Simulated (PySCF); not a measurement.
**CCSDT(Q)/STO-3G run of SiH3Cl (SiClH3)**

Aim: the energy change on altering one bond length of SiH3Cl (SiClH3) at CCSDT(Q)/STO-3G, from 2 runs. Input form: a Python script.

Program for the calculation: PySCF 2.14.0.

10 further runs of the same task are left out: 1 that didn't finish, 9 set aside as unsound or not needed.

## Step 1: The structure to begin with

The species is SiH3Cl (5 atoms), meant as a singlet with charge 0. As SMILES, `[H][Si]([H])([H])Cl`. The coordinates come from a GFN2-xTB relaxation.

Bond lengths: Si1–Cl2 2.010 Å, Si1–H3 1.458 Å, Si1–H4 1.458 Å, Si1–H5 1.458 Å. Angles: Cl2–Si1–H3 108.3°, Cl2–Si1–H4 108.2°, Cl2–Si1–H5 108.0°, H3–Si1–H4 110.8°, H3–Si1–H5 110.8°, H4–Si1–H5 110.7°.

## Step 2: A single-point energy at CCSDT(Q)/STO-3G

input.py reads:

```python
# SiClH3
from pyscf import gto, cc

molecule = gto.Mole()
molecule.atom = '''
Si     0.000548     0.003666    -0.244549
Cl     0.020201    -0.039382     3.553876
H      2.612225     0.021184    -1.124217
H     -1.324226     2.274663    -1.070492
H     -1.308730    -2.260150    -1.114636
'''
molecule.charge = 0
molecule.max_memory = 1860
molecule.verbose = 3
molecule.spin = 0
molecule.basis = 'sto-3g'
molecule.unit = 'bohr'
molecule.build()

hf = molecule.RHF()
hf.conv_tol = 1e-10
hf.kernel()
if not hf.converged:
    hf = hf.newton().run(hf.mo_coeff, hf.mo_occ)

mycc = cc.CCSDT(hf, frozen=10)
mycc.kernel()
e_bracket, e_q = mycc.ccsdt_q()
etot = mycc.e_tot + e_q
print(f'total energy: {etot:.8f} hartree')
```

On the command line:

```sh
$ OMP_NUM_THREADS=1 python input.py
```

The log of the run:

```text
converged SCF energy = -741.972941263118
_make_eris_incore_RCCSDT

WARN: A large `blksize` is being used, which may cause large memory consumption
      for storing contraction intermediates. If memory is sufficient, consider using
      `pyscf.cc.rccsdt_highm.RCCSDT` instead.

RCCSDT converged
E(RCCSDT) = -742.036964017385   E_corr = -0.06402275426687172
E_corr(same-spin) = -0.00165070074892781
E_corr(oppo-spin) = -0.0623720535179439
_make_eris_incore_RCCSDT
total energy: -742.03697301 hartree
```

Run time: 1.6 s. Hardware: 1 thread of Arm Neoverse V1, shared host; peak memory 0.12 GiB.

## Step 3: The distorted shape at the same level

job.py reads:

```python
from pyscf import gto, cc

mol = gto.Mole()
mol.atom = '''
Si     1.262156    -2.161218     0.657312
Cl     1.272556    -2.183998     2.667352
H      2.644196    -2.151948     0.191812
H     -0.700750     1.203700    -0.566480
H      0.569316    -3.359178     0.196882
'''
mol.verbose = 4
mol.basis = 'sto-3g'
mol.spin = 0
mol.max_memory = 1860
mol.build()

mf = mol.RHF()
mf.conv_tol = 1e-10
mf.kernel()
if not mf.converged:
    mf = mf.newton().run(mf.mo_coeff, mf.mo_occ)

mycc = cc.CCSDT(mf, frozen=10)
mycc.kernel()
e_bracket, e_q = mycc.ccsdt_q()
energy = mycc.e_tot + e_q
print('E = %.10f Eh' % energy)
```

On the command line:

```sh
$ OMP_NUM_THREADS=1 python job.py
```

The log of the run:

```text
PySCF version 2.14.0

[INPUT] num. atoms = 5
[INPUT] num. electrons = 34
[INPUT] charge = 0
[INPUT] spin (= nelec alpha-beta = 2S) = 0
[INPUT] symmetry False subgroup None
[INPUT] Mole.unit = angstrom
[INPUT] Symbol           X                Y                Z      unit          X                Y                Z       unit  Magmom
[INPUT]  1 Si     1.262156000000  -2.161218000000   0.657312000000 AA    2.385129166477  -4.084110115480   1.242139658390 Bohr   0.0
[INPUT]  2 Cl     1.272556000000  -2.183998000000   2.667352000000 AA    2.404782318172  -4.127158076598   5.040564757811 Bohr   0.0
[INPUT]  3 H      2.644196000000  -2.151948000000   0.191812000000 AA    4.996806259670  -4.066592354306   0.362472147405 Bohr   0.0
[INPUT]  4 H     -0.700750000000   1.203700000000  -0.566480000000 AA   -1.324225581789   2.274663336139  -1.070492055044 Bohr   0.0
[INPUT]  5 H      0.569316000000  -3.359178000000   0.196882000000 AA    1.075851318333  -6.347926423664   0.372053058857 Bohr   0.0

nuclear repulsion = 83.2010480235943
number of shells = 13
number of NR pGTOs = 63
number of NR cGTOs = 21
basis = sto-3g
ecp = {}

[... 43 lines left out ...]
converged SCF energy = -741.5806561967
[... 16 lines left out ...]
WARN: A large `blksize` is being used, which may cause large memory consumption
[... 13 lines left out ...]
Init t2, MP2 energy = -741.804969275625  E_corr(MP2) -0.224313078925
[... 18 lines left out ...]
RCCSDT converged
[... 5 lines left out ...]
E = -741.8574643314 Eh
```

It took 1.8 s on 1 thread of Arm Neoverse V1, shared host; peak memory 0.12 GiB.

## Step 4: Results

At CCSDT(Q)/STO-3G, 10 core orbitals frozen:

| quantity | value |
| --- | --- |
| first shape: total energy | -742.03697 Eh |
| first shape: dipole moment (Hartree–Fock density) | 2.76 D |
| first shape: HOMO energy (Hartree–Fock orbitals) | -10.22 eV |
| first shape: LUMO energy (Hartree–Fock orbitals) | 10.21 eV |
| first shape: HOMO–LUMO gap (Hartree–Fock orbitals) | 20.43 eV |
| first shape: correlation energy (10 core orbitals frozen) | -64.0 mEh |
| first shape: T1 diagnostic | 0.004 |
| distorted shape: total energy | -741.85746 Eh |
| distorted shape: dipole moment (Hartree–Fock density) | 2.46 D |
| distorted shape: HOMO energy (Hartree–Fock orbitals) | -3.71 eV |
| distorted shape: LUMO energy (Hartree–Fock orbitals) | 0.41 eV |
| distorted shape: HOMO–LUMO gap (Hartree–Fock orbitals) | 4.12 eV |
| distorted shape: correlation energy (10 core orbitals frozen) | -276.8 mEh |
| distorted shape: T1 diagnostic | 0.026 |
| energy change with the Si1–H4 bond stretched from 1.458 to 4.083 Å | 4.885 eV |

In words: With the Si1–H4 bond stretched from 1.458 to 4.083 Å the energy rises by 4.88 eV (471 kJ/mol). The first shape isn't relaxed at this level, so the change isn't measured from a minimum. The minimal basis adds a large error of its own. Mulliken charges (first shape) of the mean-field density run from -0.39 on Cl2 to +0.78 on Si1. The T1 diagnostic (distorted shape) of 0.026 is above the customary mark for such species, so a single reference may not serve.
